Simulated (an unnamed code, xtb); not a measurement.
Stretching the C1–N2 bond in CH5N (SMILES CN) (multiplicity 1 held, fragments rigid). Energies count from the point at 1.462 Å.
Geometry at that point (charge 0, multiplicity 1):
```json
[
 {"atom": "C", "x (Å)": "-0.7001", "y (Å)": "0.0675", "z (Å)": "0.0714"},
 {"atom": "N", "x (Å)": "0.7368", "y (Å)": "-0.0489", "z (Å)": "-0.1749"},
 {"atom": "H", "x (Å)": "-1.2330", "y (Å)": "-0.6314", "z (Å)": "-0.5754"},
 {"atom": "H", "x (Å)": "-1.0303", "y (Å)": "1.0721", "z (Å)": "-0.1979"},
 {"atom": "H", "x (Å)": "-1.0141", "y (Å)": "-0.1246", "z (Å)": "1.1067"},
 {"atom": "H", "x (Å)": "1.0662", "y (Å)": "-0.9784", "z (Å)": "0.0564"},
 {"atom": "H", "x (Å)": "1.2540", "y (Å)": "0.5997", "z (Å)": "0.4061"}
]
```

Restricted levels (R-, RO-) in cc, def2 and unpolarised 6-31G sets keep to the state of the molecule at rest. U- levels take the lowest unrestricted solution at each point, which mixes spins at long bonds. Active spaces are followed from a long bond inwards. Left out are points that failed, MP2 points in a non-variational dive below the minimum, coupled-cluster points behind a sign of a changed root (a jump of the amplitudes, or a one-step jump against full CI or MRCI), small-basis points behind a change of solution, and semi-empirical points at long bonds. Levels need not reach the same state.

Correlated levels freeze the cores.

Programs: the unnamed code with Gaussian orbitals; xtb for the GFN methods. Each number belongs to the level named beside it. The GFN methods have no spin term and hold the electronic entropy of 300 K.

Energies in eV.

| R (Å) | GFN2-xTB | U-HF/cc-pVDZ | U-MP2/cc-pVDZ | U-SCS-MP2/cc-pVDZ | R-CCSD(T)/cc-pVDZ | FIC-MRCISD+Q on CASSCF(2,2)/cc-pVDZ |
|---|---|---|---|---|---|---|
| 1.170 | 2.34 | 2.59 | 2.67 | 2.71 | 2.73 | 2.73 |
| 1.316 | 0.39 | 0.44 | 0.49 | 0.51 | 0.52 | 0.52 |
| 1.462 | 0.00 | 0.00 | 0.00 | 0.00 | 0.00 | 0.00 |
| 1.609 | 0.34 | 0.35 | 0.29 | 0.28 | 0.26 | 0.26 |
| 1.755 | 1.02 | 1.05 | 0.92 | 0.89 | 0.85 | 0.85 |
| 1.974 | 2.21 | 2.24 | 2.36 | 2.32 | 1.86 | 1.85 |
| 2.194 | 3.33 | 2.78 | 3.70 | 3.65 | 2.74 | 2.72 |
| 2.559 | 4.70 | 2.90 | 4.23 | 4.15 | 3.64 | 3.60 |
| 2.925 | 5.48 | 2.87 | 4.31 | 4.22 | 3.88 | 3.92 |
| 3.364 | 5.89 | 2.85 | 4.33 | 4.23 | 3.79 | 4.03 |
| 3.949 | 6.02 | 2.84 | 4.34 | 4.24 | 3.60 | 4.07 |
| 4.680 | left out | 2.84 | 4.35 | 4.25 | 3.44 | 4.08 |

Doubts at one or more of the structures used: a spin-contaminated determinant (U-HF/cc-pVDZ, U-MP2/cc-pVDZ, U-SCS-MP2/cc-pVDZ); a restricted determinant that unrestricted orbitals would lower (R-CCSD(T)/cc-pVDZ); other coupled-cluster roots lie near (R-CCSD(T)/cc-pVDZ).
